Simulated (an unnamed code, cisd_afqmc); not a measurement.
Reaction: CH3 (SMILES [CH3], doublet) → CH3+ (parent SMILES [CH3], singlet) + e-
Each species at its own B3LYP-D3(BJ)/def2-TZVP minimum (unnamed code).

Property: adiabatic ionisation energy (0 K, harmonic B3LYP-D3(BJ) zero-point energies), in eV. Open shells are spin-unrestricted; no spin-orbit coupling. Cores are frozen in correlated methods. Rows without X2C or -DK are non-relativistic. AFQMC/CISD: phaseless, guided by CISD from CCSD amplitudes; bars are statistical, one sigma. Outlying blocks are dropped, and bars are widened where a walk drifts. Over all cases where full CI ran beside it in this data, AFQMC minus full CI had a median of +0.1 mEh and passed +0.4 mEh in a tenth of the cases. CBS(X,Y): correlation extrapolated as X^-3, Hartree-Fock from the larger set (Q,5: extrapolated as (X+1)exp(-9√X)). A bracket is a step between two methods taken in the basis named. 'core' is core correlation in cc-pwCVTZ, 'X2C' scalar relativity in cc-pVTZ-DK, both at CCSD(T). Full CI freezes restricted core orbitals, also for open shells; the composite that ends in it estimates full CI at the basis-set limit.

Measured: 9.84 eV (CCCBDB table in ASE).

| level | program | adiabatic ionisation energy (eV) | error against that value |
|---|---|---|---|
| HF/aug-cc-pVDZ | unnamed code | 9.00 | -0.84 |
| MP2/CBS(cc-pVTZ,cc-pVQZ) | unnamed code | 9.81 | -0.03 |
| CCSD/aug-cc-pVQZ | unnamed code | 9.75 | -0.09 |
| CCSD(T)/aug-cc-pVTZ | unnamed code | 9.78 | -0.06 |
| AFQMC/CISD/cc-pVTZ | cisd_afqmc | 9.76 ± 0.01 | -0.08 |
| FCI/cc-pVDZ | unnamed code | 9.53 | -0.31 |
| CCSD(T)/CBS(cc-pVQZ,cc-pV5Z) + [AFQMC/CISD - CCSD(T)]/cc-pVDZ + core + X2C | unnamed code + cisd_afqmc | 9.84 ± 0.01 | 0.00 |
| CCSD(T)/CBS(cc-pVQZ,cc-pV5Z) + [CCSDT(Q) - CCSD(T)]/cc-pVQZ + [FCI - CCSDT(Q)]/cc-pVDZ + core + X2C | unnamed code | 9.84 | 0.00 |
